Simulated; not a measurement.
Frontier orbitals of `N#COCF`.

Cartesian coordinates in Å:
```
N 2.502 0.186 0.002
C 1.440 -0.177 -0.263
O 0.267 -0.598 -0.572
C -0.802 0.068 0.118
F -1.924 -0.496 -0.338
H -0.699 -0.112 1.191
H -0.783 1.130 -0.137
```

Charge 0, multiplicity 1. The structure was optimised at the PBE0-D4/def2-TZVP level. It is a higher conformer; a search finds a lower one. Basis def2-TZVPP.

Q: Compute the vertical ionisation energy as the energy of the cation minus that of the neutral molecule, at each level. (Best estimate.)

A: the program gave:
| level | IE (eV) | difference from CCSD(T)/CBS(def2) |
| --- | --- | --- |
| PBE-D4/def2-TZVPP | 11.18 | -0.76 |
| r2SCAN-D4/def2-TZVPP | 11.30 | -0.63 |
| PBE0-D4/def2-TZVPP | 11.51 | -0.42 |
| B3LYP-D4/def2-TZVPP | 11.55 | -0.38 |
| ωB97X-V/def2-TZVPP | 11.64 | -0.30 |
| ωB97M-V/def2-TZVPP | 11.61 | -0.32 |
| B2PLYP/def2-TZVPP | 11.69 | -0.24 |
| HF/def2-TZVPP | 10.70 | -1.23 |
| MP2/def2-TZVPP | 12.21 | 0.27 |
| CCSD/def2-TZVPP | 11.73 | -0.21 |
| CCSD(T)/def2-TZVPP | 11.75 | -0.18 |
| HF/def2-QZVPP | 10.70 | -1.23 |
| MP2/def2-QZVPP | 12.31 | 0.38 |
| HF/CBS(def2) | 10.70 | -1.23 |
| MP2/CBS(def2) | 12.39 | 0.46 |
| CCSD/CBS(def2) | 11.91 | -0.02 |
| CCSD(T)/CBS(def2) | 11.93 | 0.00 |

B3LYP here is the variant with VWN-RPA as its local correlation; programs differ in this.

Wall-clock times of runs on this molecule (7 atoms): PBE-D4/def2-TZVPP single point, 2.2 s; B3LYP-D4/def2-TZVPP single point, 3.1 s; wB97X-V/def2-TZVPP single point, 6.5 s; wB97M-V/def2-TZVPP single point, 9 s; PBE0-D4/def2-TZVP relaxation, 21 s; PBE0-D4/def2-TZVP vibrational analysis, 82 s. They ran on 2 threads of Arm Neoverse V2. The hosts were shared, and the program was a development build.
